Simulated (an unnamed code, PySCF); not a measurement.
System: Li₂Cl₂, net charge 0, singlet state. SMILES: [Cl-].[Cl-].[Li+].[Li+]
Geometry from a B3LYP-D3(BJ)/def2-TZVP (unnamed code) optimisation:
```
Li
Cl 1 2.1942
Li 2 2.1942 1 71.55
Cl 3 2.1942 2 108.45 1 0.00
```


Quantity: enthalpy of formation at 298 K (from the atomisation energy, B3LYP-D3(BJ)/def2-TZVP harmonic zero-point and thermal terms from PySCF, and the atoms' enthalpies of formation in the G2/97 table; no spin-orbit terms, and no core term in the frozen-core levels), in kcal/mol. Valence correlation only, unless marked. Open shells are spin-unrestricted. No spin-orbit coupling. No relativistic terms. The coupled-cluster limit lacks core correlation, which all-electron functionals hold. CBS(X,Y): correlation extrapolated as X^-3; Hartree-Fock from the larger set.

```json
[
 {"level": "HF/STO-3G", "program": "unnamed code", "enthalpy of formation at 298 K (kcal/mol)": "-113.1", "minus last row": "29.3"},
 {"level": "BLYP/def2-TZVPD", "program": "unnamed code", "enthalpy of formation at 298 K (kcal/mol)": "-127.7", "minus last row": "14.7"},
 {"level": "B3LYP-D4/def2-TZVPD", "program": "unnamed code + dftd4", "enthalpy of formation at 298 K (kcal/mol)": "-133.9", "minus last row": "8.5"},
 {"level": "CAM-B3LYP-D4/def2-TZVPD", "program": "unnamed code + dftd4", "enthalpy of formation at 298 K (kcal/mol)": "-136.3", "minus last row": "6.1"},
 {"level": "CAM-B3LYP/def2-TZVPD", "program": "PySCF", "enthalpy of formation at 298 K (kcal/mol)": "-134.8", "minus last row": "7.6"},
 {"level": "wB97M-V/def2-TZVPD", "program": "unnamed code", "enthalpy of formation at 298 K (kcal/mol)": "-143.0", "minus last row": "-0.6"},
 {"level": "B2GP-PLYP/def2-TZVPD", "program": "unnamed code", "enthalpy of formation at 298 K (kcal/mol)": "-133.2", "minus last row": "9.2"},
 {"level": "MP2/def2-SVPD", "program": "unnamed code", "enthalpy of formation at 298 K (kcal/mol)": "-134.6", "minus last row": "7.8"},
 {"level": "SCS-MP2/STO-3G", "program": "unnamed code", "enthalpy of formation at 298 K (kcal/mol)": "-129.3", "minus last row": "13.1"},
 {"level": "CCSD(T)/CBS(def2-TZVPPD,def2-QZVPPD)", "program": "unnamed code", "enthalpy of formation at 298 K (kcal/mol)": "-142.4", "minus last row": "0.0"}
]
```
